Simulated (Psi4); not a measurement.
# MN15/def2-SVP (sweep point 8) run of C2H6S (ethanethiol)

What is the vertical ionisation energy of C2H6S (ethanethiol) at MN15/def2-SVP (sweep point 8)? 

The results are computed with Psi4 1.11.

4 further runs of the same task are left out: 4 set aside as unsound or not needed.

### 1 Starting point

C2H6S: 9 atoms, total charge 0, spin state singlet. As SMILES, `CCS`. Geometry: relaxed at PBE0-D4/def2-TZVP. This is one conformer, not always the lowest.

Bond lengths: C1–C2 1.514 Å, C2–S3 1.813 Å, C1–H4 1.091 Å, C1–H5 1.094 Å, C1–H6 1.093 Å, C2–H7 1.093 Å, C2–H8 1.092 Å, S3–H9 1.343 Å. Some angles: C1–C2–S3 114.1°, C1–C2–H7 110.8°, C1–C2–H8 111.5°, S3–C2–H7 104.0°, S3–C2–H8 109.1°, C2–C1–H4 111.0°, C2–C1–H5 110.6°, C2–C1–H6 111.0°, C2–S3–H9 96.8°, H7–C2–H8 106.9°.

### 2 A single-point energy at MN15/def2-SVP (sweep point 8)

job.in

```
memory 1.6 GB

molecule molecule1 {
  C     -1.28701687     0.66627964    -1.10006627
  C      1.20851765    -0.41933023    -0.21724292
  S      1.01886474    -2.13949123     2.73904463
  H     -2.71168140    -0.81343261    -1.28316183
  H     -1.06625907     1.59576033    -2.93359194
  H     -1.99974598     2.06838083     0.23731181
  H      1.91837437    -1.81498746    -1.56354050
  H      2.65313768     1.04396030    -0.05355484
  H      0.26580888    -0.18717737     4.17480185
  units au
  symmetry c1
}

set {
  puream true
  scf_type pk
  dft_radial_points 250
  dft_spherical_points 1202
}

energy("mn15/def2-SVP")
```

Command:

```
$ psi4 -i job.in -o job.out -n 1
```

job.out:

```text
Psi4 1.11 release

   => Loading Basis Set <=

    Name: DEF2-SVP
    Role: ORBITAL
    Keyword: BASIS

         ---------------------------------------------------------
                                   SCF
                              RKS Reference
                        1 Threads,   1525 MiB Core
         ---------------------------------------------------------

  ==> Geometry <==

    Molecular point group: c1
    Full point group: C1

    Geometry (in Bohr), charge = 0, multiplicity = 1:

       Center              X                  Y                   Z               Mass
    ------------   -----------------  -----------------  -----------------  -----------------
         C           -1.781792517166     1.690695353703    -2.234111236421    12.000000000000
         C            0.713742002834     0.605085483703    -1.351287886421    12.000000000000
         S            0.524089092834    -1.115075516297     1.604999663579    31.972071174400
         H           -3.206457047166     0.210983103703    -2.417206796421     1.007825032230
         H           -1.561034717166     2.620176043703    -4.067636906421     1.007825032230
         H           -2.494521627166     3.092796543703    -0.896733156421     1.007825032230
         H            1.423598722834    -0.790571746297    -2.697585466421     1.007825032230
         H            2.158362032834     2.068376013703    -1.187599806421     1.007825032230
         H           -0.228966767166     0.837238343703     3.040756883579     1.007825032230

  Running in c1 symmetry.

  Rotational constants: A =      0.97356  B =      0.17757  C =      0.16291 [cm^-1]
  Rotational constants: A =  29186.45196  B =   5323.41064  C =   4883.98921 [MHz]
  Nuclear repulsion =  107.631681090954430

  Charge       = 0
  Multiplicity = 1
  Electrons    = 34
  Nalpha       = 17
  Nbeta        = 17

  ==> Algorithm <==

  SCF Algorithm Type is PK.
  DIIS enabled.
  MOM disabled.
  Fractional occupation disabled.
  Guess Type is SAD.
  Energy threshold   = 1.00e-06
  Density threshold  = 1.00e-06
  Integral threshold = 1.00e-12

  ==> Primary Basis <==

  Basis Set: DEF2-SVP
    Blend: DEF2-SVP
    Number of shells: 38
    Number of basis functions: 76
    Number of Cartesian functions: 79
    Spherical Harmonics?: true
    Max angular momentum: 2

  ==> DFT Potential <==

   => LibXC <=

    Version 7.1.2

   => Composite Functional: MN15 <=

   MN15 Hybrid Meta-GGA Exchange-Correlation Functional

    Deriv               =              1
    GGA                 =           TRUE
    Meta                =           TRUE

    Exchange Hybrid     =           TRUE
    MP2 Hybrid          =          FALSE

   => Exchange Functionals <=

    1.0000   XC_HYB_MGGA_X_MN15

   => Exact (HF) Exchange <=

    0.4400               HF

   => Correlation Functionals <=

    1.0000   XC_MGGA_C_MN15

   => LibXC Density Thresholds  <==

    XC_MGGA_C_MN15:  1.00E-15
    XC_HYB_MGGA_X_MN15:  1.00E-15

   => Molecular Quadrature <=

    Radial Scheme          =       TREUTLER
    Pruning Scheme         =           NONE
    Nuclear Scheme         =       TREUTLER

    Blocking Scheme        =         OCTREE
    BS radius alpha        =              1
    Pruning alpha          =              1
    Radial Points          =            250
    Spherical Points       =           1202
    Total Points           =        2516228
    Total Blocks           =          16152
    Max Points             =            256
    Max Functions          =             75
    Weights Tolerance      =       1.00E-15

  ==> Integral Setup <==

  Using in-core PK algorithm.
   Calculation information:
      Number of atoms:                   9
      Number of AO shells:              38
      Number of primitives:             72
      Number of atomic orbitals:        79
      Number of basis functions:        76

      Integral cutoff                 1.00e-12
      Number of threads:                 1

  Performing in-core PK
  Using 8564402 doubles for integral storage.
  We computed 267242 shell quartets total.
  Whereas there are 274911 unique shell quartets.

  ==> DiskJK: Disk-Based J/K Matrices <==

    J tasked:                  Yes
    K tasked:                  Yes
    wK tasked:                  No
    Memory [MiB]:              254
    Schwarz Cutoff:          1E-12

  Cached 7.1% of DFT collocation blocks in 0.852 [GiB].

  Minimum eigenvalue in the overlap matrix is 3.8660231966E-03.
  Reciprocal condition number of the overlap matrix is 6.6637721556E-04.
    Using symmetric orthogonalization.

  ==> Pre-Iterations <==

  SCF Guess: Superposition of Atomic Densities via on-the-fly atomic UHF (no occupation information).

   -------------------------
    Irrep   Nso     Nmo
   -------------------------
     A         76      76
   -------------------------
    Total      76      76
   -------------------------

  ==> Iterations <==

                        Total Energy        Delta E     RMS |[F,P]|

   @RKS iter SAD:  -477.19171892926715   -4.77192e+02   0.00000e+00
   @RKS iter   1:  -477.36544796742277   -1.73729e-01   7.80120e-03 DIIS/ADIIS
   @RKS iter   2:  -477.37350195383840   -8.05399e-03   7.66072e-03 DIIS/ADIIS
   @RKS iter   3:  -477.56038203706214   -1.86880e-01   7.61627e-04 DIIS/ADIIS
   @RKS iter   4:  -477.56206615371246   -1.68412e-03   2.07774e-04 DIIS/ADIIS
   @RKS iter   5:  -477.56219027004471   -1.24116e-04   5.95682e-05 DIIS
   @RKS iter   6:  -477.56220033019741   -1.00602e-05   1.09078e-05 DIIS
   @RKS iter   7:  -477.56220069106570   -3.60868e-07   2.72708e-06 DIIS
   @RKS iter   8:  -477.56220071569913   -2.46334e-08   5.28567e-07 DIIS
  Energy and wave function converged.

  ==> Post-Iterations <==

   Electrons on quadrature grid:
      Ntotal   =   33.9999999863 ; deviation = -1.365e-08

    Orbital Energies [Eh]
    ---------------------

    Doubly Occupied:

       1A    -87.755593     2A    -10.078473     3A    -10.049532
       4A     -7.694408     5A     -5.891690     6A     -5.885805
       7A     -5.875341     8A     -0.836303     9A     -0.731586
      10A     -0.635798    11A     -0.508919    12A     -0.472368
      13A     -0.444614    14A     -0.410531    15A     -0.388986
      16A     -0.351624    17A     -0.268221

    Virtual:

      18A      0.070277    19A      0.114608    20A      0.125751
      21A      0.153759    22A      0.157897    23A      0.187480
      24A      0.191569    25A      0.245557    26A      0.378014
      27A      0.422325    28A      0.441716    29A      0.450641
      30A      0.499360    31A      0.527064    32A      0.550935
      33A      0.633817    34A      0.668345    35A      0.683657
      36A      0.687243    37A      0.701908    38A      0.716976
      39A      0.719686    40A      0.733786    41A      0.755978
      42A      0.793607    43A      0.801118    44A      0.816597
      45A      0.870880    46A      0.993373    47A      1.055222
      48A      1.129418    49A      1.198465    50A      1.261315
      51A      1.372589    52A      1.537798    53A      1.555825
      54A      1.593249    55A      1.600790    56A      1.746032
      57A      1.755103    58A      1.778513    59A      1.792435
      60A      1.826753    61A      1.852295    62A      1.891190
      63A      1.934939    64A      2.063568    65A      2.182371
      66A      2.198300    67A      2.238855    68A      2.347143
      69A      2.403173    70A      2.479340    71A      2.525494
      72A      2.697417    73A      2.790190    74A      2.880654
      75A      2.908457    76A      2.964839

    Final Occupation by Irrep:
              A
    DOCC [    17 ]
    NA   [    17 ]
    NB   [    17 ]

  @RKS Final Energy:  -477.56220071569913

   => Energetics <=

    Nuclear Repulsion Energy =            107.6316810909544301
    One-Electron Energy =                -869.6503283951287813
    Two-Electron Energy =                 306.4585522035000622
    DFT Exchange-Correlation Energy =     -22.0021056150248668
    Empirical Dispersion Energy =           0.0000000000000000
    VV10 Nonlocal Energy =                  0.0000000000000000
    Total Energy =                       -477.5622007156991344

Computation Completed

Properties will be evaluated at   0.000000,   0.000000,   0.000000 [a0]

Properties computed using the SCF density matrix

 Multipole Moments:

 ------------------------------------------------------------------------------------
     Multipole            Electronic (a.u.)      Nuclear  (a.u.)        Total (a.u.)
 ------------------------------------------------------------------------------------

 L = 1.  Multiply by 2.5417464519 to convert [e a0] to [Debye]
 Dipole X            :          1.8516475           -1.9318970           -0.0802495
 Dipole Y            :         -3.4329060            3.9724751            0.5395691
 Dipole Z            :          3.7461778           -4.0584054           -0.3122275
 Magnitude           :                                                    0.6285386

 ------------------------------------------------------------------------------------

	total time  =        108 seconds =       1.80 minutes

    Psi4 run time: 0:01:48.62
```

Wall time 1.8 min (1 thread of Intel Xeon Platinum 8488C (Sapphire Rapids), shared host); peak memory 1.4 GiB.

(Continued in part 2 of 2.)
